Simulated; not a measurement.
Stretching the Si1–Si2 bond in Si2H6 (SMILES [SiH3][SiH3]) (multiplicity 1 held, fragments rigid). Energies count from the point at 2.344 Å.
Geometry at that point (charge 0, multiplicity 1):
```
atom    x (Å)    y (Å)    z (Å)
----  -------  -------  -------
Si    -1.1682   0.0953  -0.0150
Si     1.1682  -0.0953   0.0150
H     -1.7482  -0.8430  -1.0066
H     -1.5671   1.4766  -0.3797
H     -1.7275  -0.2222   1.3216
H      1.5671  -1.4766   0.3797
H      1.7482   0.8430   1.0066
H      1.7275   0.2222  -1.3216
```

Signs of static correlation in cc-pV(T+d)Z, with CASSCF(2,2), from runs.

| R (Å) | T1 of restricted CCSD | ⟨S²⟩ of UHF | largest double amplitude of restricted CCSD | weight of the CASSCF reference in MRCISD | CASSCF natural occupations |
|---|---|---|---|---|---|
| 1.875 | 0.014 | 0.000 | 0.032 | 0.884 | 1.98 0.02 |
| 2.110 | 0.013 | 0.000 | 0.030 | 0.885 | 1.98 0.02 |
| 2.344 | 0.013 | 0.000 | 0.030 | 0.884 | 1.99 0.01 |
| 2.579 | 0.012 | 0.000 | 0.045 | 0.884 | 1.97 0.03 |
| 2.813 | 0.012 | 0.000 | 0.075 | 0.884 | 1.95 0.05 |
| 3.165 | 0.013 | 0.112 | 0.134 | 0.885 | 1.90 0.10 |
| 3.516 | 0.015 | 0.622 | 0.207 | 0.885 | 1.81 0.19 |
| 4.103 | [?] | 0.911 | 0.357 | 0.886 | 1.57 0.43 |
| 4.689 | 0.027 | 0.984 | [?] | 0.886 | 1.33 0.67 |
| 5.392 | 0.030 | 1.004 | 0.653 | 0.886 | 1.14 0.86 |
| 6.330 | 0.030 | 1.008 | 0.752 | 0.886 | 1.04 0.96 |
| 7.502 | 0.029 | 1.009 | 0.797 | 0.886 | 1.01 0.99 |

Q: Complete the blanks.

A: 
- 4.103, T1 of restricted CCSD: 0.021
- 4.689, largest double amplitude of restricted CCSD: 0.512

Doubts at one or more of the structures used: a restricted determinant that unrestricted orbitals would lower (R-CCSD(T)/cc-pV(T+d)Z); other coupled-cluster roots lie near (R-CCSD(T)/cc-pV(T+d)Z); a spin-contaminated determinant (U-CCSD(T)/cc-pV(T+d)Z); T1 above 0.05 (U-CCSD(T)/cc-pV(T+d)Z).
